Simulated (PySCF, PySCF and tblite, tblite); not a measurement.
# C4H11N: conformers and averaged spectra, part 2 of 4

PySCF and tblite. Atoms count from 0.

## 8. Shieldings, conformer 3: PBE0/pcSseg-1 in chloroform

The job: settings as JSON, then the geometry in Å.

```
{"job": {"xc": "PBE0", "basis": "pcSseg-1", "solvent": "chloroform", "kind": "nmr", "pop": false}, "charge": 0, "multiplicity": 1}
C      1.808349    -0.148990     0.176977
N      0.848695    -0.131186    -0.909461
C     -0.558014    -0.017682    -0.544150
C     -1.001139    -1.237181     0.262352
C     -0.921987     1.279626     0.193188
H      1.799583     0.752407     0.806322
H      1.619742    -1.015400     0.807950
H      2.803590    -0.253542    -0.253624
H      1.083473     0.622882    -1.547816
H     -1.099032    -0.028523    -1.499780
H     -2.086411    -1.278870     0.303906
H     -0.622954    -1.191956     1.280489
H     -0.632447    -2.142824    -0.211226
H     -0.586236     2.147589    -0.372485
H     -1.999777     1.346110     0.317038
H     -0.463035     1.306485     1.178908
```

The log of the run:

```text
coarse grid: 12232 points
cycle   1  E = -213.4284289816  dE =  2.897e-01  |g| = 4.122e-01  |ddm| = 3.222e+00
cycle   2  E = -213.4233925529  dE =  5.036e-03  |g| = 4.497e-01  |ddm| = 7.756e-01
cycle   3  E = -213.4728504162  dE = -4.946e-02  |g| = 4.032e-02  |ddm| = 4.089e-01
cycle   4  E = -213.4730954312  dE = -2.450e-04  |g| = 1.909e-02  |ddm| = 4.135e-02
cycle   5  E = -213.4731684067  dE = -7.298e-05  |g| = 4.611e-03  |ddm| = 1.740e-02
cycle   6  E = -213.4731728013  dE = -4.395e-06  |g| = 6.732e-04  |ddm| = 4.142e-03
final grid: 114920 points
cycle   7  E = -213.5030388468  dE = -4.826e-05  |g| = 9.020e-03  |ddm| = 2.946e-02
cycle   8  E = -213.5030332633  dE =  5.584e-06  |g| = 1.025e-02  |ddm| = 1.654e-02
cycle   9  E = -213.5030598064  dE = -2.654e-05  |g| = 4.898e-04  |ddm| = 8.796e-03
cycle  10  E = -213.5030598478  dE = -4.138e-08  |g| = 2.169e-04  |ddm| = 5.326e-04
cycle  11  E = -213.5030598574  dE = -9.621e-09  |g| = 5.284e-05  |ddm| = 1.883e-04
cycle  12  E = -213.5030598580  dE = -5.494e-10  |g| = 1.324e-05  |ddm| = 5.276e-05
converged SCF energy = -213.5030598580

GIAO shielding tensors (ppm)
atom      isotropic    diamagn.    paramagn.     s11        s22        s33       span
  0 C      158.687     246.128     -87.442    138.829    151.940    185.291     46.462
  1 N      214.362     320.230    -105.868    173.507    192.353    277.227    103.720
  2 C      136.097     243.604    -107.507    116.014    132.967    159.309     43.295
  3 C      164.890     248.351     -83.460    142.924    161.997    189.751     46.827
  4 C      165.626     249.560     -83.935    139.745    165.814    191.318     51.572
  5 H       29.130      30.505      -1.375     23.946     27.958     35.485     11.539
  6 H       29.385      30.521      -1.136     24.720     28.660     34.775     10.055
  7 H       29.221      28.808       0.412     24.640     27.014     36.008     11.367
  8 H       31.202      33.734      -2.532     22.286     30.297     41.023     18.737
  9 H       28.547      31.522      -2.976     24.769     27.002     33.868      9.099
 10 H       30.535      30.048       0.487     26.507     28.281     36.816     10.309
 11 H       30.478      31.292      -0.814     27.243     29.573     34.618      7.375
 12 H       30.615      30.282       0.333     26.568     27.949     37.327     10.759
 13 H       30.928      31.018      -0.090     26.929     28.216     37.638     10.710
 14 H       30.722      30.505       0.217     26.310     28.957     36.898     10.588
 15 H       30.119      31.489      -1.370     26.500     29.527     34.330      7.831
```

It took 17 s on 1 thread of Arm Neoverse V1, shared host; peak memory 0.79 GiB.

Key values: HOMO -6.18 eV, LUMO 1.51 eV; dipole 1.20 D.

## 9. Single-point energy, conformer 3: r2SCAN/def2-TZVP in chloroform

The job, as its differences from that of step 8:

```diff
@@ -1,2 +1,2 @@
-{"job": {"xc": "PBE0", "basis": "pcSseg-1", "solvent": "chloroform", "kind": "nmr", "pop": false}, "charge": 0, "multiplicity": 1}
+{"job": {"xc": "r2SCAN", "basis": "def2-TZVP", "solvent": "chloroform", "kind": "sp"}, "charge": 0, "multiplicity": 1}
 C      1.808349    -0.148990     0.176977
```

The log of the run:

```text
coarse grid: 53032 points
cycle   1  E = -213.6565300738  dE =  1.231e-01  |g| = 5.376e-01  |ddm| = 2.638e+00
cycle   2  E = -213.5962612253  dE =  6.027e-02  |g| = 7.339e-01  |ddm| = 1.343e+00
cycle   3  E = -213.7320444263  dE = -1.358e-01  |g| = 7.888e-02  |ddm| = 9.229e-01
cycle   4  E = -213.7331575501  dE = -1.113e-03  |g| = 3.542e-02  |ddm| = 9.913e-02
cycle   5  E = -213.7334111357  dE = -2.536e-04  |g| = 7.990e-03  |ddm| = 3.264e-02
cycle   6  E = -213.7334247215  dE = -1.359e-05  |g| = 2.014e-03  |ddm| = 7.173e-03
cycle   7  E = -213.7334255045  dE = -7.831e-07  |g| = 6.698e-04  |ddm| = 1.619e-03
final grid: 114920 points
cycle   8  E = -213.7353304503  dE = -1.361e-06  |g| = 1.223e-03  |ddm| = 8.128e-03
cycle   9  E = -213.7353300086  dE =  4.417e-07  |g| = 1.798e-03  |ddm| = 2.581e-03
cycle  10  E = -213.7353307927  dE = -7.840e-07  |g| = 8.699e-05  |ddm| = 1.558e-03
cycle  11  E = -213.7353307935  dE = -8.370e-10  |g| = 6.512e-05  |ddm| = 1.350e-04
cycle  12  E = -213.7353307943  dE = -8.286e-10  |g| = 7.663e-06  |ddm| = 4.880e-05
converged SCF energy = -213.7353307943
```

Run time: 24 s. Hardware: 1 thread of Arm Neoverse V1, shared host; peak memory 0.94 GiB.

Key values: HOMO -5.07 eV, LUMO 1.17 eV; dipole 1.13 D.

## 10. Couplings, conformer 1: B3LYP/6-31G*+pcJ-1

The job: settings as JSON, then the geometry in Å.

```
{"job": {"xc": "B3LYP", "basis": {"default": "6-31G*", "H": "pcJ-1"}, "nuclei": ["H", "F", "P", "Si", "B"], "kind": "j"}, "charge": 0, "multiplicity": 1}
C     -1.978164     0.201008    -0.421788
N     -0.918114    -0.589008     0.164816
C      0.434169    -0.131488    -0.107944
C      0.799914     1.193996     0.574594
C      1.403817    -1.231215     0.321795
H     -1.825730     0.240215    -1.500731
H     -2.927874    -0.295514    -0.225204
H     -2.044397     1.232281    -0.044660
H     -1.055004    -0.663665     1.168670
H      0.505979    -0.000931    -1.195037
H      1.824378     1.468534     0.336940
H      0.709745     1.096794     1.655735
H      0.146350     1.997199     0.241846
H      1.122995    -2.171989    -0.142738
H      2.419500    -0.979871     0.028261
H      1.374838    -1.357402     1.402011
```

The log of the run:

```text
coarse grid: 12232 points
cycle   1  E = -213.7849348744  dE =  2.706e-01  |g| = 4.895e-01  |ddm| = 3.014e+00
cycle   2  E = -213.7607256526  dE =  2.421e-02  |g| = 5.841e-01  |ddm| = 1.071e+00
cycle   3  E = -213.8490961738  dE = -8.837e-02  |g| = 5.342e-02  |ddm| = 6.116e-01
cycle   4  E = -213.8495761902  dE = -4.800e-04  |g| = 2.562e-02  |ddm| = 6.452e-02
cycle   5  E = -213.8497179897  dE = -1.418e-04  |g| = 4.661e-03  |ddm| = 2.316e-02
cycle   6  E = -213.8497225816  dE = -4.592e-06  |g| = 1.186e-03  |ddm| = 5.160e-03
final grid: 114920 points
cycle   7  E = -213.8108594779  dE = -4.194e-05  |g| = 7.907e-03  |ddm| = 2.444e-02
cycle   8  E = -213.8108519383  dE =  7.540e-06  |g| = 9.523e-03  |ddm| = 1.595e-02
cycle   9  E = -213.8108759504  dE = -2.401e-05  |g| = 4.895e-04  |ddm| = 9.269e-03
cycle  10  E = -213.8108759941  dE = -4.366e-08  |g| = 2.286e-04  |ddm| = 5.951e-04
cycle  11  E = -213.8108760056  dE = -1.156e-08  |g| = 3.792e-05  |ddm| = 1.938e-04
cycle  12  E = -213.8108760059  dE = -2.579e-10  |g| = 1.763e-05  |ddm| = 4.834e-05
converged SCF energy = -213.8108760059

Indirect spin-spin couplings (Hz)
  i      j    bonds     total        FC       PSO       DSO        SD
  5 H    6 H    2    -15.064   -14.472     2.022    -2.614         -
  5 H    7 H    2    -10.535   -10.022     1.918    -2.430         -
  5 H    8 H    3     14.319    15.463     2.528    -3.673         -
  5 H    9 H    4      0.261    -0.330    -1.309     1.900         -
  5 H   10 H    5     -0.316    -0.030     0.662    -0.948         -
  5 H   11 H    5     -0.418    -0.015     0.925    -1.327         -
  5 H   14 H    5     -0.439    -0.171     0.659    -0.928         -
  5 H   15 H    5     -0.275     0.118     0.932    -1.325         -
  6 H    7 H    2    -10.904   -10.366     2.010    -2.548         -
  6 H    8 H    3      2.340     2.457     0.497    -0.614         -
  6 H    9 H    4     -0.403     0.109     1.089    -1.602         -
  6 H   10 H    5     -0.561    -0.087     1.082    -1.555         -
  6 H   11 H    5     -0.253     0.068     0.708    -1.029         -
  6 H   12 H    5     -0.436    -0.115     0.692    -1.013         -
  6 H   13 H    5     -0.218     0.011     0.533    -0.762         -
  6 H   14 H    5     -0.316     0.083     0.974    -1.373         -
  6 H   15 H    5     -0.300    -0.023     0.705    -0.982         -
  7 H    8 H    3      2.254     2.470     0.586    -0.802         -
  7 H   10 H    5     -0.426    -0.146     0.656    -0.937         -
  7 H   12 H    5      0.310    -0.382    -1.766     2.457         -
  7 H   13 H    5     -0.353     0.038     0.926    -1.317         -
  7 H   14 H    5     -0.466    -0.119     0.845    -1.192         -
  7 H   15 H    5     -0.303    -0.016     0.662    -0.949         -
  8 H    9 H    3     12.490    13.619     2.455    -3.584         -
  8 H   10 H    4     -1.134    -0.625     1.180    -1.689         -
  8 H   11 H    4      0.217    -0.258    -1.088     1.563         -
  8 H   12 H    4     -0.434    -0.191     0.399    -0.641         -
  8 H   13 H    4     -0.351    -0.182     0.448    -0.617         -
  8 H   14 H    4     -0.917    -0.371     1.246    -1.791         -
  8 H   15 H    4      0.265    -0.195    -0.986     1.446         -
  9 H   10 H    3      2.265     2.315     0.278    -0.328         -
  9 H   11 H    3     11.401    12.316     1.853    -2.768         -
  9 H   12 H    3      3.921     3.952     0.179    -0.210         -
  9 H   13 H    3      3.255     3.317     0.277    -0.339         -
  9 H   14 H    3      3.840     3.873     0.211    -0.244         -
  9 H   15 H    3     12.292    13.227     1.867    -2.803         -
 10 H   11 H    2    -13.996   -13.534     2.063    -2.525         -
 10 H   12 H    2    -14.021   -13.569     2.091    -2.542         -
 10 H   14 H    4      0.691     0.324    -0.895     1.261         -
 10 H   15 H    4     -0.396    -0.239     0.332    -0.490         -
 11 H   12 H    2    -12.845   -12.408     2.027    -2.464         -
 11 H   13 H    4     -0.683    -0.201     1.118    -1.600         -
 11 H   14 H    4     -0.413    -0.205     0.471    -0.679         -
 12 H   13 H    4      2.969     3.508     1.320    -1.860         -
 12 H   14 H    4     -0.284     0.189     1.054    -1.527         -
 12 H   15 H    4     -0.627    -0.128     1.111    -1.610         -
 13 H   14 H    2    -13.412   -12.880     2.155    -2.687         -
 13 H   15 H    2    -13.472   -13.006     2.068    -2.534         -
 14 H   15 H    2    -13.611   -13.141     2.102    -2.572         -
```

Wall time 35 s (1 thread of Arm Neoverse V1, shared host); peak memory 0.81 GiB.

In short: HOMO -5.76 eV, LUMO 1.31 eV; dipole 0.84 D.

## 11. Couplings, conformer 2: B3LYP/6-31G*+pcJ-1

The job: settings as JSON, then the geometry in Å.

```
{"job": {"xc": "B3LYP", "basis": {"default": "6-31G*", "H": "pcJ-1"}, "nuclei": ["H", "F", "P", "Si", "B"], "kind": "j"}, "charge": 0, "multiplicity": 1}
C      1.979650    -0.489192     0.095622
N      0.925184     0.502374     0.109484
C     -0.418954    -0.045378     0.240596
C     -1.375933     1.088169     0.599928
C     -0.846457    -0.696344    -1.074693
H      1.927284    -1.193123     0.942253
H      1.925514    -1.062459    -0.829033
H      2.941625     0.019367     0.124289
H      1.089836     1.150302     0.874245
H     -0.459694    -0.812536     1.040991
H     -2.395051     0.716669     0.669089
H     -1.332551     1.859143    -0.165185
H     -1.106520     1.532918     1.556389
H     -0.246442    -1.576063    -1.289719
H     -1.888706    -0.999966    -1.018472
H     -0.726382     0.015063    -1.887194
```

The log of the run:

```text
coarse grid: 12232 points
cycle   1  E = -213.7852898768  dE =  2.722e-01  |g| = 4.903e-01  |ddm| = 3.017e+00
cycle   2  E = -213.7548245866  dE =  3.047e-02  |g| = 6.062e-01  |ddm| = 1.096e+00
cycle   3  E = -213.8495117876  dE = -9.469e-02  |g| = 5.514e-02  |ddm| = 6.399e-01
cycle   4  E = -213.8500084625  dE = -4.967e-04  |g| = 2.751e-02  |ddm| = 6.681e-02
cycle   5  E = -213.8501742470  dE = -1.658e-04  |g| = 3.578e-03  |ddm| = 2.445e-02
cycle   6  E = -213.8501767468  dE = -2.500e-06  |g| = 1.263e-03  |ddm| = 3.848e-03
final grid: 114920 points
cycle   7  E = -213.8112297441  dE = -4.585e-05  |g| = 8.082e-03  |ddm| = 2.550e-02
cycle   8  E = -213.8112213282  dE =  8.416e-06  |g| = 9.851e-03  |ddm| = 1.618e-02
cycle   9  E = -213.8112470129  dE = -2.568e-05  |g| = 4.541e-04  |ddm| = 9.289e-03
cycle  10  E = -213.8112470508  dE = -3.787e-08  |g| = 2.191e-04  |ddm| = 5.765e-04
cycle  11  E = -213.8112470615  dE = -1.068e-08  |g| = 3.894e-05  |ddm| = 1.819e-04
cycle  12  E = -213.8112470617  dE = -2.777e-10  |g| = 1.636e-05  |ddm| = 4.863e-05
converged SCF energy = -213.8112470617

Indirect spin-spin couplings (Hz)
  i      j    bonds     total        FC       PSO       DSO        SD
  5 H    6 H    2    -10.069    -9.565     1.904    -2.408         -
  5 H    7 H    2    -11.678   -11.106     2.018    -2.589         -
  5 H    8 H    3      0.710     1.031     0.774    -1.095         -
  5 H    9 H    4      0.797     0.270    -1.194     1.721         -
  5 H   10 H    5     -0.464    -0.179     0.685    -0.970         -
  5 H   11 H    5     -0.300     0.089     0.922    -1.310         -
  5 H   14 H    5     -0.393    -0.087     0.711    -1.017         -
  5 H   15 H    5     -0.422    -0.032     0.921    -1.311         -
  6 H    7 H    2    -14.975   -14.412     2.006    -2.568         -
  6 H    8 H    3     15.193    16.335     2.463    -3.605         -
  6 H    9 H    4      0.180     0.345     0.342    -0.507         -
  6 H   10 H    5     -0.488    -0.141     0.845    -1.193         -
  6 H   11 H    5     -0.296    -0.012     0.654    -0.939         -
  6 H   12 H    5     -0.335     0.067     0.937    -1.339         -
  6 H   13 H    5      0.485    -0.273    -1.845     2.603         -
  6 H   14 H    5     -0.444    -0.153     0.697    -0.989         -
  6 H   15 H    5      0.150     0.019    -0.330     0.461         -
  7 H    8 H    3      5.082     5.078     0.260    -0.256         -
  7 H    9 H    4     -0.991    -0.467     1.088    -1.612         -
  7 H   10 H    5     -0.223     0.181     0.989    -1.393         -
  7 H   11 H    5     -0.348    -0.078     0.687    -0.958         -
  7 H   12 H    5     -0.259    -0.012     0.588    -0.834         -
  7 H   13 H    5     -0.322     0.003     0.706    -1.030         -
  7 H   14 H    5     -0.596    -0.116     1.103    -1.583         -
  7 H   15 H    5     -0.255     0.051     0.669    -0.974         -
  8 H    9 H    3      0.097     0.375     0.752    -1.029         -
  8 H   10 H    4     -0.628    -0.112     1.169    -1.685         -
  8 H   12 H    4      0.256    -0.382    -1.414     2.053         -
  8 H   13 H    4     -1.295    -0.592     1.567    -2.271         -
  8 H   14 H    4      1.475     2.116     1.496    -2.137         -
  8 H   15 H    4     -0.692    -0.144     1.223    -1.771         -
  9 H   10 H    3      2.374     2.438     0.258    -0.322         -
  9 H   11 H    3     12.189    13.103     1.869    -2.784         -
  9 H   12 H    3      4.159     4.217     0.208    -0.267         -
  9 H   13 H    3      4.884     4.883     0.098    -0.097         -
  9 H   14 H    3      1.438     1.517     0.324    -0.404         -
  9 H   15 H    3     11.195    12.082     1.875    -2.763         -
 10 H   11 H    2    -13.792   -13.283     2.093    -2.602         -
 10 H   12 H    2    -13.947   -13.467     2.125    -2.605         -
 10 H   13 H    4     -0.216     0.247     1.030    -1.493         -
 10 H   14 H    4      0.523     0.089    -1.023     1.457         -
 10 H   15 H    4     -0.455    -0.240     0.469    -0.684         -
 11 H   12 H    2    -13.060   -12.594     2.072    -2.538         -
 11 H   13 H    4     -0.743    -0.229     1.143    -1.657         -
 11 H   14 H    4     -0.423    -0.266     0.321    -0.478         -
 12 H   13 H    4      2.857     3.402     1.308    -1.853         -
 12 H   15 H    4     -0.802    -0.300     1.138    -1.640         -
 13 H   14 H    2    -14.013   -13.568     2.090    -2.536         -
 13 H   15 H    2    -13.280   -12.829     2.023    -2.474         -
 14 H   15 H    2    -13.565   -13.061     2.074    -2.579         -
```

Run time: 28 s. Hardware: 1 thread of Arm Neoverse V1, shared host; peak memory 0.8 GiB.

In short: HOMO -5.92 eV, LUMO 1.27 eV; dipole 0.92 D.

(Continued in part 3 of 4.)
